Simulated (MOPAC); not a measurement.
# PM6-ORG run of C3H5FO (SMILES CC1OC1F)

What is the adiabatic ionisation energy of C3H5FO at PM6-ORG? 

The results are computed with MOPAC 23.2.5.

6 further runs of the same task are left out: 1 that didn't finish, 5 set aside as unsound or not needed.

### 1 The structure to begin with

C3H5FO has 10 atoms, charge 0, and is taken as a singlet. SMILES: `CC1OC1F`. All atoms were displaced at random from a relaxed shape. The run starts from this shape.

Bond lengths: C1–C2 1.498 Å, C2–O3 1.448 Å, C2–C4 1.462 Å, O3–C4 1.368 Å, C4–F5 1.373 Å, C1–H6 1.084 Å, C1–H7 1.094 Å, C1–H8 1.095 Å, C2–H9 1.099 Å, C4–H10 1.099 Å. Some angles: C1–C2–O3 117.4°, C1–C2–C4 121.7°, O3–C2–C4 56.1°, C2–O3–C4 62.5°, C2–C4–O3 61.4°, C2–C4–F5 119.5°, O3–C4–F5 117.2°, C1–C2–H9 117.3°, O3–C2–H9 111.7°, C4–C2–H9 117.2°.

### 2 A geometry optimisation at PM6-ORG

The input, job.mop:

```
DISP PRECISE CYCLES=300 GNORM=0.01 MULLIK PM6-ORG AUX(PRECISION=6) THREADS=1
PM6-ORG optimise
CC1OC1F
C -1.151259 1 -0.533583 1 0.087223 1
C 0.213835 1 -0.085328 1 0.512494 1
O 1.345437 1 -0.607888 1 -0.224001 1
C 1.062535 1 0.723042 1 -0.360925 1
F 0.578059 1 1.139887 1 -1.576042 1
H -1.887992 1 0.100326 1 0.567543 1
H -1.263657 1 -0.487267 1 -0.999894 1
H -1.305007 1 -1.564525 1 0.421464 1
H 0.416749 1 -0.039826 1 1.591613 1
H 1.828183 1 1.421050 1 0.004724 1
```

Command:

```console
$ mopac job.mop
```

job.out:

```text
MOPAC v23.2.5
PM6-ORG CALCULATION RESULTS
[...]
 *  GNORM      - EXIT WHEN GRADIENT NORM DROPS BELOW 0.010
[...]
           Empirical Formula: C3 H5 O F  =    10 atoms
      MOLECULAR POINT GROUP   :   C1
[...]
 CYCLE:     1 TIME:   0.008 TIME LEFT:  2.00D  GRAD.:   109.540 HEAT: -67.43186
[...]
 CYCLE:    49 TIME:   0.000 TIME LEFT:  2.00D  GRAD.:     0.009 HEAT: -71.28909
[...]
     SCF FIELD WAS ACHIEVED
[...]
                              SUM =        -71.28909 KCAL/MOL = FINAL HEAT OF FORMATION
          TOTAL ENERGY            =      -1195.59959 EV
          ELECTRONIC ENERGY       =      -3592.77327 EV
          CORE-CORE REPULSION     =       2397.17369 EV
          COSMO AREA              =        105.15 SQUARE ANGSTROMS
          COSMO VOLUME            =         90.04 CUBIC ANGSTROMS
          GRADIENT NORM           =          0.00905          =       0.00286 PER ATOM
          IONIZATION POTENTIAL    =         11.670630 EV
          HOMO LUMO ENERGIES (EV) =        -11.671  1.477
          NO. OF FILLED LEVELS    =         15
          MOLECULAR WEIGHT        =         76.0703         POINT GROUP:  C1
[...]
                             CARTESIAN COORDINATES
   1    C       -1.156136858    -0.536584446     0.092446587
   2    C        0.227829699    -0.109949666     0.515052154
   3    O        1.358794592    -0.621036532    -0.249430159
   4    C        1.086765575     0.765206419    -0.356704589
   5    F        0.575026353     1.136724407    -1.546927013
   6    H       -1.902926926     0.169959546     0.476156304
   7    H       -1.276289483    -0.595541436    -0.997898089
   8    H       -1.389608537    -1.531175006     0.493492032
   9    H        0.372212134    -0.102735392     1.606436459
  10    H        1.829717839     1.505169867    -0.059259400
           Empirical Formula: C3 H5 O F  =    10 atoms
[...]
              NET ATOMIC CHARGES AND DIPOLE CONTRIBUTIONS
  ATOM NO.   TYPE          CHARGE      No. of ELECS.   s-Pop       p-Pop
    1          C          -0.176820        4.1768     0.98089     3.19593
    2          C           0.151576        3.8484     1.03233     2.81609
    3          O          -0.481840        6.4818     1.94941     4.53243
    4          C           0.384564        3.6154     1.03795     2.57749
    5          F          -0.247772        7.2478     1.97843     5.26934
    6          H           0.070283        0.9297     0.92972
    7          H           0.082653        0.9173     0.91735
    8          H           0.074795        0.9252     0.92521
    9          H           0.069809        0.9302     0.93019
   10          H           0.072753        0.9272     0.92725
 DIPOLE           X         Y         Z       TOTAL
 POINT-CHG.    -1.558     1.636     2.516     3.381
 HYBRID         0.268    -0.487    -0.504     0.750
 SUM           -1.290     1.149     2.011     2.652
[...]
 * JOB ENDED NORMALLY *
[...]
```

Wall time 0.14 s (1 thread of Arm Neoverse V1, shared host).

The path in brief:

| step | energy from the first frame kept (eV) | largest force (eV/Å) |
| --- | --- | --- |
| 0 | 0.0000 | 3.5129 |
| 2 | -0.1122 | 1.0990 |
| 4 | -0.1478 | 0.6181 |
| 6 | -0.1597 | 0.2584 |
| 8 | -0.1632 | 0.2097 |
| 10 | -0.1657 | 0.0926 |
| 12 | -0.1662 | 0.0334 |
| 14 | -0.1665 | 0.0256 |
| 16 | -0.1666 | 0.0170 |
| 18 | -0.1667 | 0.0074 |
| 20 | -0.1667 | 0.0084 |
| 22 | -0.1668 | 0.0062 |
| 24 | -0.1668 | 0.0077 |
| 26 | -0.1668 | 0.0126 |
| 28 | -0.1669 | 0.0194 |
| 30 | -0.1670 | 0.0214 |
| 32 | -0.1671 | 0.0139 |
| 34 | -0.1672 | 0.0076 |
| 36 | -0.1672 | 0.0079 |
| 38 | -0.1672 | 0.0098 |
| 40 | -0.1673 | 0.0049 |
| 42 | -0.1673 | 0.0013 |
| 44 | -0.1673 | 0.0011 |
| 46 | -0.1673 | 0.0011 |
| 48 | -0.1673 | 0.0003 |

After the run. Bond lengths: C1–C2 1.509 Å, C2–O3 1.458 Å, C2–C4 1.505 Å, O3–C4 1.417 Å, C4–F5 1.348 Å, C1–H6 1.097 Å, C1–H7 1.099 Å, C1–H8 1.098 Å, C2–H9 1.101 Å, C4–H10 1.090 Å. Some angles: C1–C2–O3 117.8°, C1–C2–C4 121.7°, O3–C2–C4 57.1°, C2–O3–C4 63.1°, C2–C4–O3 59.8°, C2–C4–F5 117.1°, O3–C4–F5 114.2°, C1–C2–H9 113.6°, O3–C2–H9 114.9°, C4–C2–H9 119.7°.

### 3 The doublet cation: a geometry optimisation at PM6-ORG

The input, input.mop:

```
PM6-ORG DOUBLET GNORM=0.05 CYCLES=300 DISP UHF CHARGE=1 THREADS=1 AUX(PRECISION=6)
PM6-ORG optimise

C     -1.156137 +1    -0.536584 +1     0.092447 +1
C      0.227830 +1    -0.109950 +1     0.515052 +1
O      1.358795 +1    -0.621037 +1    -0.249430 +1
C      1.086766 +1     0.765206 +1    -0.356705 +1
F      0.575026 +1     1.136724 +1    -1.546927 +1
H     -1.902927 +1     0.169960 +1     0.476156 +1
H     -1.276289 +1    -0.595541 +1    -0.997898 +1
H     -1.389609 +1    -1.531175 +1     0.493492 +1
H      0.372212 +1    -0.102735 +1     1.606436 +1
H      1.829718 +1     1.505170 +1    -0.059259 +1
```

Command:

```console
$ mopac input.mop
```

input.out:

```text
MOPAC v23.2.5
PM6-ORG CALCULATION RESULTS
[...]
 *  GNORM      - EXIT WHEN GRADIENT NORM DROPS BELOW 0.050
[...]
           Empirical Formula: C3 H5 O F  =    10 atoms
      MOLECULAR POINT GROUP   :   C1
[...]
 CYCLE:     1 TIME:   0.016 TIME LEFT:  2.00D  GRAD.:    95.065 HEAT:  183.5816
[...]
 CYCLE:    51 TIME:   0.008 TIME LEFT:  2.00D  GRAD.:     0.047 HEAT:  177.9611
[...]
     SCF FIELD WAS ACHIEVED
[...]
                              SUM =        177.96109 KCAL/MOL = FINAL HEAT OF FORMATION
          TOTAL ENERGY            =      -1184.67235 EV
          ELECTRONIC ENERGY       =      -3532.69752 EV
          CORE-CORE REPULSION     =       2348.02516 EV
          COSMO AREA              =        106.81 SQUARE ANGSTROMS
          COSMO VOLUME            =         92.10 CUBIC ANGSTROMS
          GRADIENT NORM           =          0.04715          =       0.01491 PER ATOM
          IONIZATION POTENTIAL    =         17.894323 EV
          ALPHA SOMO LUMO (EV)    =        -18.518 -7.669
          BETA  SOMO LUMO (EV)    =        -17.894 -8.384
          NO. OF ALPHA ELECTRONS  =         15
          NO. OF BETA  ELECTRONS  =         14
          MOLECULAR WEIGHT        =         76.0703         POINT GROUP:  C1
[...]
                             CARTESIAN COORDINATES
   1    C       -1.127661949    -0.544212015     0.087587940
   2    C        0.304701872    -0.127468820     0.421835472
   3    O        1.303970184    -0.869702122    -0.161929877
   4    C        0.961792825     0.997223302    -0.350300937
   5    F        0.613410744     1.179267808    -1.565465664
   6    H       -1.842604957     0.176413181     0.517610620
   7    H       -1.312384794    -0.627652470    -0.994925044
   8    H       -1.348042008    -1.529586323     0.535672731
   9    H        0.424410275    -0.068489953     1.544574757
  10    H        1.831260709     1.586889088    -0.035680752
           Empirical Formula: C3 H5 O F  =    10 atoms
[...]
              NET ATOMIC CHARGES AND DIPOLE CONTRIBUTIONS
  ATOM NO.   TYPE          CHARGE      No. of ELECS.   s-Pop       p-Pop
    1          C          -0.145843        4.1458     0.98739     3.15845
    2          C           0.088303        3.9117     1.06453     2.84716
    3          O          -0.072807        6.0728     1.95915     4.11365
    4          C           0.521736        3.4783     1.18968     2.28858
    5          F          -0.029260        7.0293     1.97399     5.05527
    6          H           0.112396        0.8876     0.88760
    7          H           0.104343        0.8957     0.89566
    8          H           0.123889        0.8761     0.87611
    9          H           0.175058        0.8249     0.82494
   10          H           0.122185        0.8778     0.87781
 DIPOLE           X         Y         Z       TOTAL
 POINT-CHG.    -0.251     1.955     2.715     3.355
 HYBRID         0.579    -0.121    -0.601     0.844
 SUM            0.328     1.834     2.114     2.818
[...]
 * JOB ENDED NORMALLY *
[...]
```

Wall time 0.16 s (1 thread of Arm Neoverse V1, shared host).

The path in brief:

| step | energy from the first frame kept (eV) | largest force (eV/Å) |
| --- | --- | --- |
| 0 | 0.0000 | 2.9742 |
| 3 | -0.1265 | 2.0815 |
| 6 | -0.1822 | 0.8629 |
| 9 | -0.2008 | 0.1040 |
| 12 | -0.2132 | 0.2247 |
| 15 | -0.2307 | 0.6088 |
| 18 | -0.2404 | 0.0979 |
| 21 | -0.2418 | 0.0446 |
| 24 | -0.2432 | 0.0338 |
| 27 | -0.2436 | 0.0139 |
| 30 | -0.2437 | 0.0072 |
| 33 | -0.2437 | 0.0043 |
| 36 | -0.2437 | 0.0020 |
| 39 | -0.2437 | 0.0020 |
| 42 | -0.2437 | 0.0023 |
| 45 | -0.2437 | 0.0041 |
| 48 | -0.2437 | 0.0011 |
| 50 | -0.2437 | 0.0011 |

After the run. Bond lengths: C1–C2 1.529 Å, C2–O3 1.375 Å, C2–C4 1.514 Å, C4–F5 1.277 Å, C1–H6 1.102 Å, C1–H7 1.101 Å, C1–H8 1.105 Å, C2–H9 1.131 Å, C4–H10 1.097 Å. Some angles: C1–C2–O3 116.2°, C1–C2–C4 119.8°, O3–C2–C4 82.5°, C2–C4–F5 118.2°, C1–C2–H9 109.3°, O3–C2–H9 111.9°, C4–C2–H9 114.9°, C2–C1–H6 110.1°, C2–C1–H7 113.1°, C2–C1–H8 110.0°.

### 4 Outcome

At PM6-ORG:

| quantity | value |
| --- | --- |
| run 1, PM6-ORG: total energy at the end | -43.93747 Eh |
| run 1, PM6-ORG: dipole moment | 2.65 D |
| run 1, PM6-ORG: HOMO energy | -11.67 eV |
| run 1, PM6-ORG: LUMO energy | 1.48 eV |
| run 1, PM6-ORG: HOMO–LUMO gap | 13.15 eV |
| run 1, PM6-ORG: dispersion energy | -50.08 kJ/mol |
| run 1, PM6-ORG: heat of formation | -71.3 kcal/mol |
| doublet cation: total energy at the end | -43.53591 Eh |
| doublet cation: HOMO energy (over α and β) | -17.89 eV |
| doublet cation: LUMO energy (over α and β) | -8.38 eV |
| doublet cation: dispersion energy | -60.71 kJ/mol |
| doublet cation: heat of formation | 178.0 kcal/mol |
| doublet cation: ⟨S²⟩ | 0.777 |
| adiabatic ionisation energy (to the doublet cation, no zero-point term) | 10.809 eV |

What this shows: The adiabatic ionisation energy (to the doublet cation, no zero-point term) is 10.81 eV (1043 kJ/mol). The second species lost a bond as it relaxed, so this leads to another structure. The optimisation (run 1, PM6-ORG) took 48 steps and changed the energy by -0.167 eV. The optimisation (doublet cation) took 50 steps and changed the energy by -0.244 eV.
